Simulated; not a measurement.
Molecule: C5H9, net charge 0, doublet state. It need not be the lowest isomer of its formula. SMILES: C1[CH]CCC1
Geometry from a B3LYP-D3(BJ)/def2-TZVP optimisation:
```xyz
14

C     -0.0453    -1.2628     0.1546
C      1.1560    -0.4244     0.4447
C      0.8007     0.9445    -0.1700
C     -0.7305     1.0117    -0.0695
C     -1.1868    -0.4363    -0.3393
H     -0.0837    -2.3350     0.2858
H      1.3196    -0.3249     1.5291
H      2.0837    -0.8433     0.0420
H      1.1015     0.9610    -1.2210
H      1.2974     1.7784     0.3269
H     -1.1715     1.7343    -0.7569
H     -1.0204     1.3021     0.9440
H     -1.3524    -0.5897    -1.4171
H     -2.1383    -0.6794     0.1444
```
Charge 0, spin multiplicity 2.


Property: enthalpy of formation at 298 K (from the atomisation energy, B3LYP-D3(BJ)/def2-TZVP harmonic zero-point and thermal terms from the program, and the atoms' enthalpies of formation in the G2/97 table; no spin-orbit terms, and no core term in the frozen-core levels), in kcal/mol. Valence correlation only, unless marked. Open shells are spin-unrestricted. No spin-orbit coupling. No relativistic terms. The coupled-cluster limit lacks core correlation, which all-electron functionals hold. CBS marks a two-point X^-3 extrapolation of the correlation energy; Hartree-Fock from the larger set. The bracket is a focal-point correction in the basis named.

```tsv
level	program	enthalpy of formation at 298 K (kcal/mol)
BLYP/def2-TZVPD	unnamed code	49.2
PBE0/6-31G*	unnamed code	9.6
PBE0/def2-TZVPD	unnamed code	15.3
BHLYP-D3(BJ)/def2-TZVPD	unnamed code + dftd3	53.4
LC-wPBE/def2-TZVPD	unnamed code	20.3
B2PLYP-D4/def2-TZVPD	unnamed code + dftd4	39.3
MP2/STO-3G	unnamed code	-26.6
SCS-MP2/cc-pVDZ	unnamed code	112.4
RI-MP2/CBS(cc-pVTZ,cc-pVQZ)+[CCSD(T)-MP2]/cc-pVQZ	unnamed code	29.0
CCSD(T)/CBS(cc-pVTZ,cc-pVQZ)	unnamed code	29.3
```
